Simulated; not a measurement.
A nudged elastic band was laid between two geometries of BFH2 + H4Si (9 atoms, charge 0, multiplicity 1).

The calculation used an electronic-structure code, RKS B3LYP-D4/def2-SVP.

| Item | Value |
| --- | --- |
| movable images | 5 |
| climbing image | yes |
| spring | 5.0 eV/Å² |
| optimiser | quadratic models (default) |
| start path | through a guess of the saddle point |
| force threshold | 0.03 eV/Å |
| iteration limit | 60 |
| end points | relaxed |

Initial state:

```xyz
9
Properties=species:S:1:pos:R:3
B -0.057 0.642 -0.115
H -0.051 1.318 0.884
H 0.936 0.268 -0.689
F -1.228 0.330 -0.644
Si 0.152 -2.678 1.162
H -0.627 -2.877 -0.091
H 1.544 -3.176 0.982
H -0.504 -3.396 2.291
H 0.199 -1.220 1.484
```

Final state:

```xyz
9
Properties=species:S:1:pos:R:3
B -0.283 -0.652 -0.342
H 0.947 0.642 1.934
H 0.576 -0.054 -0.956
F -1.477 -0.081 -0.292
Si 0.026 -2.469 0.534
H -0.132 -3.537 -0.504
H 1.418 -2.564 1.070
H -0.941 -2.743 1.638
H 0.229 0.668 2.181
```

Question: Which bonds break or form, and what moves?

Answer: Bonds broken: B1–H2, Si5–H9. Bonds formed: B1–Si5, H2–H9. BFH2 + H4Si becomes BFH4Si + H2.

Question: What energy profile does the band end with?

Answer: The forces met the threshold. The highest image is number 3 of 0 to 6, 1.08 eV above the first end and 0.53 eV above the last; the last end lies 0.54 eV above the first. A vibrational analysis at the climbing image gives one clearly imaginary mode, 922i cm⁻¹: a first-order saddle point. The orbitals stay closed-shell, which can raise the energy where a bond breaks towards radicals; this wasn't checked here.

```json
{"image": "0", "path coordinate (Å)": "0.00", "energy (eV)": "0.00", "B1–H2 (Å)": "1.21", "Si5–H9 (Å)": "1.49", "B1–Si5 (Å)": "3.56"}
{"image": "1", "path coordinate (Å)": "0.84", "energy (eV)": "0.02", "B1–H2 (Å)": "1.21", "Si5–H9 (Å)": "1.50", "B1–Si5 (Å)": "3.19"}
{"image": "2", "path coordinate (Å)": "1.68", "energy (eV)": "0.22", "B1–H2 (Å)": "1.21", "Si5–H9 (Å)": "1.54", "B1–Si5 (Å)": "2.60"}
{"image": "3", "path coordinate (Å)": "2.52", "energy (eV)": "1.08", "B1–H2 (Å)": "1.32", "Si5–H9 (Å)": "2.05", "B1–Si5 (Å)": "2.12"}
{"image": "4", "path coordinate (Å)": "3.23", "energy (eV)": "0.75", "B1–H2 (Å)": "1.87", "Si5–H9 (Å)": "2.60", "B1–Si5 (Å)": "2.04"}
{"image": "5", "path coordinate (Å)": "3.95", "energy (eV)": "0.57", "B1–H2 (Å)": "2.43", "Si5–H9 (Å)": "3.10", "B1–Si5 (Å)": "2.04"}
{"image": "6", "path coordinate (Å)": "4.67", "energy (eV)": "0.54", "B1–H2 (Å)": "2.89", "Si5–H9 (Å)": "3.55", "B1–Si5 (Å)": "2.04"}
```

Question: What is the geometry of the highest image?

Answer: 
```xyz
9
Properties=species:S:1:pos:R:3:forces:R:3
B -0.103 -0.255 0.211 -0.01 -0.01 0.02
H 0.420 0.593 1.073 0.01 0.01 -0.01
H 0.822 -0.210 -0.567 0.00 0.00 0.00
F -1.379 0.100 -0.143 0.00 0.00 0.00
Si 0.084 -2.290 0.759 0.00 0.01 0.00
H -0.391 -2.995 -0.466 0.00 0.00 0.00
H 1.513 -2.625 1.025 0.00 0.00 0.00
H -0.745 -2.741 1.915 0.00 0.00 0.00
H 0.141 -0.366 1.457 0.00 -0.01 0.00
```

Question: What are the harmonic wavenumbers there?

Answer: 922i, 147, 192, 400, 521, 608, 659, 889, 891, 938, 956, 985, 1102, 1182, 1231, 2115, 2216, 2224, 2234, 2334, 2592 cm⁻¹.

The band took 24 iterations and roughly 4 core-minutes.

The run took 3.8 min on 1 thread of Arm Neoverse V2, with other jobs on the host, peak memory 0.16 GiB.
